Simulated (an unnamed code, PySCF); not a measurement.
Molecule: C4H9O, net charge 0, doublet state. It need not be the lowest isomer of its formula. SMILES: OC[C](C)C
Geometry from a B3LYP-D3(BJ)/def2-TZVP (unnamed code) optimisation:
```
C
C 1 1.4865
H 2 1.0979 1 109.69
H 2 1.1076 3 106.69 1 -119.06
O 2 1.4291 3 110.69 4 -118.85
H 5 0.9622 2 108.47 3 73.48
C 1 1.4879 2 119.19 3 166.69
H 7 1.0890 1 111.40 2 -35.15
H 7 1.0928 8 108.91 1 123.09
H 7 1.1032 8 107.31 9 114.85
C 1 1.4882 2 118.12 3 -34.49
H 11 1.0924 1 111.99 2 35.94
H 11 1.0931 12 108.30 1 -123.10
H 11 1.1027 12 106.83 13 -114.00
```
Charge 0, spin multiplicity 2.


Quantity: enthalpy of formation at 298 K (from the atomisation energy, B3LYP-D3(BJ)/def2-TZVP harmonic zero-point and thermal terms from PySCF, and the atoms' enthalpies of formation in the G2/97 table; no spin-orbit terms, and no core term in the frozen-core levels), in kcal/mol. Cores are frozen in the correlated levels unless marked. Open shells are spin-unrestricted. No spin-orbit coupling. No relativistic terms. The coupled-cluster limit lacks core correlation, which all-electron functionals hold. CBS marks a two-point X^-3 extrapolation of the correlation energy; Hartree-Fock from the larger set.

```csv
level,program,enthalpy of formation at 298 K (kcal/mol)
HF/6-31G*,unnamed code,315.8
SVWN5/def2-TZVPD,unnamed code,-208.2
```

### Question
Estimate the value at CCSD(T)/CBS(cc-pVTZ,cc-pVQZ) as computed with the unnamed code.

### Answer
-19.6 kcal/mol
